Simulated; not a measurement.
A run for the program: U-CCSD(T)/cc-pVDZ on BeH, 2S+1 = 2, a point of a bond scan (R = 1.617 Å).

Input:
```yaml
crystal:
  periodic: [false, false, false]
  atoms:
    - {symbol: Be, position_ang: [-0.00000000, -0.00000000, -0.26948438]}
    - {symbol: H, position_ang: [0.00000000, 0.00000000, 1.34742190]}
basis:
  gaussian:
    orbitals: cc-pVDZ
magnetization: {spin_polarized: true, initial_magnetization: 1}
correlation: {method: ccsd_t, electrons: outside_noble_gas}
scf: {omitted_lower_state_checks: [cluster_reference]}
```

Program output:

```
WARN dft: RAYON_NUM_THREADS=1 ignored (pool sized by the plan → 1); use --threads N
Functional definition: HF
these checks for a lower state are left out or cut short: cluster_reference
integrals: 0.00 GiB planned
174 factors; integrals over basis functions are off by at most 1.2e-3 eV
mean field: 0.04 GiB planned
mean field evaluation 1: about -411.0412 eV, gradient 4.8e0 eV
mean field evaluation 2: about -411.0586 eV, gradient 4.9e0 eV
mean field evaluation 4: about -411.8383 eV, gradient 9.1e-1 eV
mean field evaluation 8: about -411.8808 eV, gradient 9.3e-3 eV
mean field -411.88084638 eV, -15.1363419215 hartree, gradient 1.4e-6 eV, S^2 0.758968; 0 other end points of the search recorded, 0 dependent functions left out
1 core orbitals not correlated
reference -411.88084638 eV, -15.1363419215 hartree; 2, 1 occupied and 16, 17 virtual orbitals, 174 factors
second order -0.75269445 eV of doubles, -0.00000000 eV of singles
coupled cluster: 0.04 GiB planned
cycle   1  -0.95129449 eV  change   -2.0e-1 eV  update   4.3e-2
cycle   2  -1.06222730 eV  change   -1.1e-1 eV  update   2.1e-2
cycle   3  -1.07378497 eV  change   -1.2e-2 eV  update   8.8e-3
cycle   4  -1.07771567 eV  change   -3.9e-3 eV  update   3.4e-3
cycle   5  -1.07717357 eV  change    5.4e-4 eV  update   1.4e-3
cycle   6  -1.07803457 eV  change   -8.6e-4 eV  update   3.2e-4
cycle   7  -1.07790758 eV  change    1.3e-4 eV  update   7.7e-5
cycle   8  -1.07789294 eV  change    1.5e-5 eV  update   2.0e-5
cycle   9  -1.07790462 eV  change   -1.2e-5 eV  update   4.7e-6
cycle  10  -1.07790113 eV  change    3.5e-6 eV  update   1.4e-6
perturbative correction -0.01436868 eV, -0.0005280393 hartree
Total energy: -412.97311619 eV, -15.1764820967 hartree
Checks for a lower state left out: cluster_reference
```

Self-consistency was reached.

Cost: around 0.18 core-seconds (rough).
